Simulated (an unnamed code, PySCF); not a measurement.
Molecule: sum formula H₃Si₂OCl₂, net charge 0, doublet state. It need not be the lowest isomer of its formula. SMILES: [SiH](Cl)(Cl)O[SiH2]
Geometry from a B3LYP-D3(BJ)/def2-TZVP (unnamed code) optimisation:
```xyz
8

Si     2.4809     0.1473    -0.2597
O      0.9266     0.2819    -0.8146
Si    -0.6461     0.1375    -0.4819
Cl    -1.0541    -1.7738     0.1348
Cl    -1.1625     1.4342     1.0188
H      2.6479    -1.1718     0.4074
H      3.3697     0.2629    -1.4439
H     -1.4351     0.4409    -1.6750
```
Charge 0, spin multiplicity 2.


Wanted: enthalpy of formation at 298 K (from the atomisation energy, B3LYP-D3(BJ)/def2-TZVP harmonic zero-point and thermal terms from PySCF, and the atoms' enthalpies of formation in the G2/97 table, which holds older values for B and Si; no spin-orbit terms, and no core term in the frozen-core levels), in kcal/mol. Cores are frozen in the correlated levels unless marked. UHF or UKS for open shells. Spin-orbit coupling is left out. Non-relativistic. The coupled-cluster limit lacks core correlation, which all-electron functionals hold. Basis-set limits of correlation are two-point, X^-3; Hartree-Fock from the larger set.

| level | program | enthalpy of formation at 298 K (kcal/mol) |
|---|---|---|
| HF/cc-pV(D+d)Z | unnamed code | 48.9 |
| HF/cc-pV(T+d)Z | unnamed code | 26.5 |
| HF/cc-pV(Q+d)Z | unnamed code | 23.7 |
| PBE-D3(BJ)/def2-TZVPD | unnamed code + dftd3 | -134.5 |
| BLYP/def2-TZVPD | unnamed code | -110.5 |
| revPBE-D4/def2-TZVPD | unnamed code + dftd4 | -120.7 |
| BHLYP-D4/def2-TZVPD | unnamed code + dftd4 | -116.0 |

Question: What does CCSD(T)/CBS(cc-pV(T+d)Z,cc-pV(Q+d)Z) (unnamed code) give?

Answer: -138.8 kcal/mol, so BHLYP-D4/def2-TZVPD differs from it by 22.8 kcal/mol.
